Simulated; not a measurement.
## Nudged elastic band run: C2H3FN2S

Input file:

```yaml
crystal:
  periodic: [false, false, false]
  atoms:
    - { symbol: "N", position_ang: [1.498721, -1.849152, 0.049608] }
    - { symbol: C, position_ang: [0.688321, -1.023305, -0.442051] }
    - { symbol: "N", position_ang: [0.093499, 0.005232, 0.310037] }
    - { symbol: C, position_ang: [-0.69985, 0.79835, -0.238008] }
    - { symbol: F, position_ang: [-1.044741, 0.752126, -1.524689] }
    - { symbol: S, position_ang: [-1.5295, 2.127294, 0.544611] }
    - { symbol: H, position_ang: [1.630315, -1.638226, 1.039229] }
    - { symbol: H, position_ang: [0.426124, -1.096651, -1.49833] }
    - { symbol: H, position_ang: [-0.974389, 1.878131, 1.742594] }
basis:
  gaussian: { orbitals: cc-pVDZ }
hamiltonian:
  xc: { name: BHLYP }
  dispersion: d4
neb:
  order_check: false
  images: 3
  f_tol: 0.05
  max_iterations: 60
  climbing: false
  final_atoms:
    - { symbol: "N", position_ang: [1.49769213, -2.09856068, -0.66897107] }
    - { symbol: C, position_ang: [2.10028203, -2.99040969, -1.11038352] }
    - { symbol: "N", position_ang: [0.04364667, 0.09897014, 0.47546724] }
    - { symbol: C, position_ang: [-0.71508858, 0.83365303, -0.18687515] }
    - { symbol: F, position_ang: [-0.87539972, 0.58775248, -1.47200702] }
    - { symbol: S, position_ang: [-1.69719527, 2.23472622, 0.23946229] }
    - { symbol: H, position_ang: [0.97226927, -1.31818657, -0.28102111] }
    - { symbol: H, position_ang: [0.10831901, 0.357113, 1.45058187] }
    - { symbol: H, position_ang: [-1.34602554, 2.24874107, 1.53674748] }
  initial_path:
    images:
      - { positions_ang: [[1.498721, -1.849152, 0.049608], [0.688321, -1.023305, -0.442051], [0.093499, 0.005232, 0.310037], [-0.69985, 0.79835, -0.238008], [-1.044741, 0.752126, -1.524689], [-1.5295, 2.127294, 0.544611], [1.630315, -1.638226, 1.039229], [0.426124, -1.096651, -1.49833], [-0.974389, 1.878131, 1.742594]] }
      - { positions_ang: [[1.50236461, -1.90838637, 0.1013585], [0.65373234, -1.0914761, -0.45345008], [0.0914533, -0.06010372, 0.27994195], [-0.66960542, 0.72164731, -0.29959973], [-1.0489804, 0.57715217, -1.58455155], [-1.47501303, 2.06523231, 0.50845735], [1.60485729, -1.59196876, 1.06641341], [0.30400269, -0.58789029, -1.34151576], [-0.87431137, 1.82959245, 1.70594689]] }
      - { positions_ang: [[1.50600822, -1.96762074, 0.153109], [0.61914367, -1.1596472, -0.46484916], [0.0894076, -0.12543944, 0.24984691], [-0.63936084, 0.64494462, -0.36119145], [-1.05321981, 0.40217833, -1.64441409], [-1.42052606, 2.00317061, 0.47230371], [1.57939957, -1.54571151, 1.09359781], [0.18188138, -0.07912957, -1.18470152], [-0.77423373, 1.78105391, 1.66929979]] }
      - { positions_ang: [[1.50185017, -2.03309071, -0.25793103], [1.35971285, -2.07502844, -0.78761634], [0.06652713, -0.01323465, 0.36265707], [-0.67722471, 0.73929882, -0.2740333], [-0.96430976, 0.49496541, -1.55821056], [-1.55886066, 2.11894841, 0.355883], [1.27583442, -1.43194904, 0.40628835], [0.1451002, 0.13899171, 0.13294017], [-1.06012963, 2.01489749, 1.60302363]] }
      - { positions_ang: [[1.49769213, -2.09856068, -0.66897107], [2.10028203, -2.99040969, -1.11038352], [0.04364667, 0.09897014, 0.47546724], [-0.71508858, 0.83365303, -0.18687515], [-0.87539972, 0.58775248, -1.47200702], [-1.69719527, 2.23472622, 0.23946229], [0.97226927, -1.31818657, -0.28102111], [0.10831901, 0.357113, 1.45058187], [-1.34602554, 2.24874107, 1.53674748]] }
```

Command:

```bash
$ dft run input.yaml --threads 2 --pin off --max-ram 3072MiB --backend cpu --events-out ev --progress --plain --runs-dir out
```

Output, in part (warnings, iteration lines):

```
NEB end point (image 0): max|allowed force component| = 1.628e-2 eV/Å (the criterion of neb.relax_end_points is 1.000e-2)
NEB end point (image 4): max|allowed force component| = 1.296e-2 eV/Å (the criterion of neb.relax_end_points is 1.000e-2)
NEB iter   1: max|band force component| = 7.381e2 eV/Å  barrier→ = 231.1238 eV  barrier← = 230.3045 eV  Δτ_max = 0.2000 Å  (154 SCF iters)
NEB iter   2: max|band force component| = 3.527e2 eV/Å  barrier→ = 88.0929 eV  barrier← = 87.2736 eV  Δτ_max = 0.2000 Å  (116 SCF iters)
NEB iter   3: max|band force component| = 1.626e2 eV/Å  barrier→ = 42.1070 eV  barrier← = 41.2878 eV  Δτ_max = 0.2000 Å  (110 SCF iters)
NEB iter   4: max|band force component| = 9.555e1 eV/Å  barrier→ = 24.5335 eV  barrier← = 23.7142 eV  Δτ_max = 0.2000 Å  (115 SCF iters)
NEB iter   5: max|band force component| = 4.467e1 eV/Å  barrier→ = 13.2250 eV  barrier← = 12.4057 eV  Δτ_max = 0.2000 Å  (114 SCF iters)
NEB iter   6: max|band force component| = 2.663e1 eV/Å  barrier→ = 7.6549 eV  barrier← = 6.8356 eV  Δτ_max = 0.2000 Å  (109 SCF iters)
NEB iter   7: max|band force component| = 2.232e1 eV/Å  barrier→ = 6.0144 eV  barrier← = 5.1951 eV  Δτ_max = 0.1741 Å  (108 SCF iters)
NEB iter   8: max|band force component| = 1.658e1 eV/Å  barrier→ = 6.4994 eV  barrier← = 5.6801 eV  Δτ_max = 0.0919 Å  (111 SCF iters)
NEB iter   9: max|band force component| = 9.753e0 eV/Å  barrier→ = 5.1078 eV  barrier← = 4.2885 eV  Δτ_max = 0.0886 Å  (104 SCF iters)
NEB iter  10: max|band force component| = 7.677e0 eV/Å  barrier→ = 3.7640 eV  barrier← = 2.9447 eV  Δτ_max = 0.0891 Å  (102 SCF iters)
NEB iter  11: max|band force component| = 4.281e0 eV/Å  barrier→ = 3.6272 eV  barrier← = 2.8079 eV  Δτ_max = 0.1856 Å  (105 SCF iters)
NEB iter  12: max|band force component| = 4.043e0 eV/Å  barrier→ = 3.9324 eV  barrier← = 3.1132 eV  Δτ_max = 0.1792 Å  (115 SCF iters)
NEB iter  13: max|band force component| = 1.150e0 eV/Å  barrier→ = 3.9164 eV  barrier← = 3.0971 eV  Δτ_max = 0.2000 Å  (104 SCF iters)
NEB iter  14: max|band force component| = 1.294e0 eV/Å  barrier→ = 3.9820 eV  barrier← = 3.1627 eV  Δτ_max = 0.1036 Å  (110 SCF iters)
NEB iter  15: max|band force component| = 1.375e0 eV/Å  barrier→ = 3.9469 eV  barrier← = 3.1276 eV  Δτ_max = 0.0513 Å  (103 SCF iters)
NEB iter  16: max|band force component| = 1.358e0 eV/Å  barrier→ = 3.8488 eV  barrier← = 3.0295 eV  Δτ_max = 0.0510 Å  (107 SCF iters)
NEB iter  17: max|band force component| = 9.782e-1 eV/Å  barrier→ = 3.7172 eV  barrier← = 2.8979 eV  Δτ_max = 0.0504 Å  (108 SCF iters)
NEB iter  18: max|band force component| = 9.633e-1 eV/Å  barrier→ = 3.6213 eV  barrier← = 2.8020 eV  Δτ_max = 0.0503 Å  (106 SCF iters)
NEB iter  19: max|band force component| = 1.257e0 eV/Å  barrier→ = 3.5073 eV  barrier← = 2.6880 eV  Δτ_max = 0.0504 Å  (105 SCF iters)
NEB iter  20: max|band force component| = 1.506e0 eV/Å  barrier→ = 3.3525 eV  barrier← = 2.5332 eV  Δτ_max = 0.1046 Å  (104 SCF iters)
NEB iter  21: max|band force component| = 1.881e0 eV/Å  barrier→ = 3.0374 eV  barrier← = 2.2181 eV  Δτ_max = 0.0983 Å  (103 SCF iters)
NEB iter  22: max|band force component| = 3.329e0 eV/Å  barrier→ = 2.7137 eV  barrier← = 1.8944 eV  Δτ_max = 0.0500 Å  (103 SCF iters)
NEB iter  23: max|band force component| = 1.629e0 eV/Å  barrier→ = 2.5395 eV  barrier← = 1.7202 eV  Δτ_max = 0.1022 Å  (104 SCF iters)
NEB iter  24: max|band force component| = 1.526e0 eV/Å  barrier→ = 2.2481 eV  barrier← = 1.4288 eV  Δτ_max = 0.2000 Å  (102 SCF iters)
NEB iter  25: max|band force component| = 1.867e0 eV/Å  barrier→ = 2.5495 eV  barrier← = 1.7302 eV  Δτ_max = 0.1984 Å  (106 SCF iters)
NEB iter  26: max|band force component| = 3.580e0 eV/Å  barrier→ = 2.5307 eV  barrier← = 1.7114 eV  Δτ_max = 0.0999 Å  (108 SCF iters)
NEB iter  27: max|band force component| = 1.423e0 eV/Å  barrier→ = 2.3055 eV  barrier← = 1.4862 eV  Δτ_max = 0.1996 Å  (102 SCF iters)
NEB iter  28: max|band force component| = 2.273e0 eV/Å  barrier→ = 2.1576 eV  barrier← = 1.3383 eV  Δτ_max = 0.1014 Å  (107 SCF iters)
NEB iter  29: max|band force component| = 1.203e0 eV/Å  barrier→ = 2.1046 eV  barrier← = 1.2853 eV  Δτ_max = 0.1987 Å  (102 SCF iters)
NEB iter  30: max|band force component| = 1.336e0 eV/Å  barrier→ = 2.3265 eV  barrier← = 1.5073 eV  Δτ_max = 0.0999 Å  (106 SCF iters)
NEB iter  31: max|band force component| = 1.094e0 eV/Å  barrier→ = 2.5764 eV  barrier← = 1.7571 eV  Δτ_max = 0.1013 Å  (102 SCF iters)
NEB iter  32: max|band force component| = 1.725e0 eV/Å  barrier→ = 2.7975 eV  barrier← = 1.9782 eV  Δτ_max = 0.0504 Å  (102 SCF iters)
NEB iter  33: max|band force component| = 1.067e0 eV/Å  barrier→ = 2.8478 eV  barrier← = 2.0285 eV  Δτ_max = 0.0998 Å  (103 SCF iters)
NEB iter  34: max|band force component| = 1.015e0 eV/Å  barrier→ = 2.7766 eV  barrier← = 1.9573 eV  Δτ_max = 0.1020 Å  (101 SCF iters)
NEB iter  35: max|band force component| = 9.745e-1 eV/Å  barrier→ = 2.6679 eV  barrier← = 1.8486 eV  Δτ_max = 0.0997 Å  (100 SCF iters)
NEB iter  36: max|band force component| = 1.061e0 eV/Å  barrier→ = 2.5211 eV  barrier← = 1.7018 eV  Δτ_max = 0.2000 Å  (102 SCF iters)
NEB iter  37: max|band force component| = 1.384e0 eV/Å  barrier→ = 2.1864 eV  barrier← = 1.3671 eV  Δτ_max = 0.2000 Å  (100 SCF iters)
NEB iter  38: max|band force component| = 1.358e0 eV/Å  barrier→ = 1.9422 eV  barrier← = 1.1229 eV  Δτ_max = 0.2000 Å  (99 SCF iters)
NEB iter  39: max|band force component| = 1.373e0 eV/Å  barrier→ = 1.7706 eV  barrier← = 0.9513 eV  Δτ_max = 0.2000 Å  (102 SCF iters)
NEB iter  40: max|band force component| = 1.576e0 eV/Å  barrier→ = 1.6768 eV  barrier← = 0.8575 eV  Δτ_max = 0.1985 Å  (102 SCF iters)
NEB iter  41: max|band force component| = 1.723e0 eV/Å  barrier→ = 1.6743 eV  barrier← = 0.8550 eV  Δτ_max = 0.1987 Å  (107 SCF iters)
NEB iter  42: max|band force component| = 2.231e0 eV/Å  barrier→ = 1.6791 eV  barrier← = 0.8599 eV  Δτ_max = 0.1995 Å  (108 SCF iters)
NEB iter  43: max|band force component| = 2.058e0 eV/Å  barrier→ = 1.5997 eV  barrier← = 0.7804 eV  Δτ_max = 0.1947 Å  (101 SCF iters)
NEB iter  44: max|band force component| = 1.338e0 eV/Å  barrier→ = 1.4429 eV  barrier← = 0.6236 eV  Δτ_max = 0.1984 Å  (98 SCF iters)
NEB iter  45: max|band force component| = 6.845e-1 eV/Å  barrier→ = 1.3510 eV  barrier← = 0.5317 eV  Δτ_max = 0.1983 Å  (98 SCF iters)
NEB iter  46: max|band force component| = 6.126e-1 eV/Å  barrier→ = 1.3360 eV  barrier← = 0.5167 eV  Δτ_max = 0.1990 Å  (100 SCF iters)
NEB iter  47: max|band force component| = 8.586e-1 eV/Å  barrier→ = 1.4234 eV  barrier← = 0.6042 eV  Δτ_max = 0.1007 Å  (105 SCF iters)
NEB iter  48: max|band force component| = 1.077e0 eV/Å  barrier→ = 1.5700 eV  barrier← = 0.7507 eV  Δτ_max = 0.1022 Å  (101 SCF iters)
NEB iter  49: max|band force component| = 1.097e0 eV/Å  barrier→ = 1.6510 eV  barrier← = 0.8317 eV  Δτ_max = 0.2000 Å  (101 SCF iters)
NEB iter  50: max|band force component| = 1.047e0 eV/Å  barrier→ = 1.6789 eV  barrier← = 0.8596 eV  Δτ_max = 0.2000 Å  (99 SCF iters)
NEB iter  51: max|band force component| = 1.015e0 eV/Å  barrier→ = 1.6265 eV  barrier← = 0.8072 eV  Δτ_max = 0.2000 Å  (100 SCF iters)
NEB iter  52: max|band force component| = 1.055e0 eV/Å  barrier→ = 1.5805 eV  barrier← = 0.7612 eV  Δτ_max = 0.2000 Å  (101 SCF iters)
NEB iter  53: max|band force component| = 7.214e-1 eV/Å  barrier→ = 1.4155 eV  barrier← = 0.5962 eV  Δτ_max = 0.2000 Å  (101 SCF iters)
NEB iter  54: max|band force component| = 4.019e-1 eV/Å  barrier→ = 1.2904 eV  barrier← = 0.4712 eV  Δτ_max = 0.2000 Å  (99 SCF iters)
NEB iter  55: max|band force component| = 4.398e-1 eV/Å  barrier→ = 1.2368 eV  barrier← = 0.4176 eV  Δτ_max = 0.0841 Å  (98 SCF iters)
NEB iter  56: max|band force component| = 2.935e-1 eV/Å  barrier→ = 1.2225 eV  barrier← = 0.4032 eV  Δτ_max = 0.1009 Å  (102 SCF iters)
NEB iter  57: max|band force component| = 3.327e-1 eV/Å  barrier→ = 1.2039 eV  barrier← = 0.3846 eV  Δτ_max = 0.0502 Å  (102 SCF iters)
NEB iter  58: max|band force component| = 2.538e-1 eV/Å  barrier→ = 1.1995 eV  barrier← = 0.3802 eV  Δτ_max = 0.0503 Å  (104 SCF iters)
NEB iter  59: max|band force component| = 1.320e-1 eV/Å  barrier→ = 1.1904 eV  barrier← = 0.3711 eV  Δτ_max = 0.0504 Å  (105 SCF iters)
NEB iter  60: max|band force component| = 1.895e-1 eV/Å  barrier→ = 1.1833 eV  barrier← = 0.3640 eV  Δτ_max = 0.0250 Å  (105 SCF iters)
Error: NEB band did not converge after 60 iterations: max|band force component| = 1.89e-1 eV/Å (threshold 5.0e-2); raise `neb.max_iterations` in a new run, which can start from the last band evaluated (`neb.initial_path`, with `crystal.atoms` and `neb.final_atoms` set to its first and last images), …
```

It did not converge within its limit. The band didn't meet its force threshold, so its energies are provisional: the largest band force was still 0.19 eV/Å, and over the last iterations the top moved between 1.18 and 1.20 eV. Neighbouring images lie up to 4.5 Å apart, so the band is torn or far too coarse. So few images can step over the top or miss a turn of the path. The orbitals stay closed-shell, which can raise the energy where a bond breaks towards radicals; this wasn't checked here.

Final band (atoms are numbered from 1 in the order of the input):

| image | path coordinate (Å) | energy (eV) | C2–N3 (Å) | C2–H8 (Å) | N3–H8 (Å) |
| --- | --- | --- | --- | --- | --- |
| 0 | 0.00 | 0.00 | 1.41 | 1.09 | 2.14 |
| 1 | 4.53 | 1.18 | 4.44 | 3.77 | 1.02 |
| 2 | 9.05 | 0.93 | 4.21 | 4.19 | 1.02 |
| 3 | 13.58 | 0.99 | 3.98 | 4.47 | 1.02 |
| 4 | 18.11 | 0.82 | 4.04 | 4.66 | 1.01 |

The run took 6.6 min on 2 threads of Arm Neoverse V2 (shared host), peak memory 0.24 GiB.
